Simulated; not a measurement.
Input for the program: R-PBE/def2-TZVPPD on C2H3N (SMILES CC#N) with ghost functions, monomers drawn apart or pushed together. Files ending in .json are basis or fitting sets from the Basis Set Exchange.

Input:
```yaml
crystal:
  periodic: [false, false, false]
  atoms:
    - {symbol: C, position_ang: [-0.39200525, 0.87750857, 7.10570044]}
    - {symbol: C, position_ang: [-0.19232285, 0.79197785, 5.66846134]}
    - {symbol: N, position_ang: [-0.03487606, 0.72369910, 4.53285535]}
    - {symbol: H, position_ang: [0.51652503, 1.23709333, 7.58915752]}
    - {symbol: H, position_ang: [-1.20704753, 1.56585679, 7.32999895]}
    - {symbol: H, position_ang: [-0.63988257, -0.10504787, 7.50767579]}
basis:
  gaussian:
    orbitals: def2-TZVPPD.json
    ghost_atoms:
      - {symbol: S, position_ang: [0.50697014, -0.18187352, -0.86164302]}
      - {symbol: H, position_ang: [0.38928504, 0.06576997, 0.45635031]}
      - {symbol: H, position_ang: [0.82500026, 1.09216337, -1.13977519]}
hamiltonian:
  xc: {name: PBE}
scf: {lower_state_search: off}
```

Output:

```
WARN dft: RAYON_NUM_THREADS=1 ignored (pool sized by the plan → 1); use --threads N
Functional definition: PBE
these checks for a lower state are left out or cut short: stability, starts, cluster_reference, orbital_swaps, neighbouring_geometries, increment
integrals: 0.13 GiB planned
1123 factors; their error is unknown
mean field: 0.95 GiB planned
mean field evaluation 1: about -3600.9920 eV, gradient 6.2e1 eV
mean field evaluation 2: about -3589.7589 eV, gradient 8.8e1 eV
mean field evaluation 4: about -3609.1777 eV, gradient 4.5e0 eV
mean field evaluation 8: about -3609.2331 eV, gradient 1.1e-1 eV
mean field evaluation 16: about -3609.2138 eV, gradient 3.8e-5 eV
mean field -3609.21380433 eV, -132.6361608960 hartree, gradient 1.3e-6 eV, S^2 0.000000; 0 other end points of the search recorded, 0 dependent functions left out
reference -3609.21384154 eV, -132.6361622634 hartree; 11, 11 occupied and 236, 236 virtual orbitals, 1123 factors
Total energy: -3609.21384154 eV, -132.6361622634 hartree
Checks for a lower state left out: stability, starts, cluster_reference, orbital_swaps, neighbouring_geometries, increment
```

The calculation finished and met its thresholds.

Cost: around 2.5 core-seconds (rough).
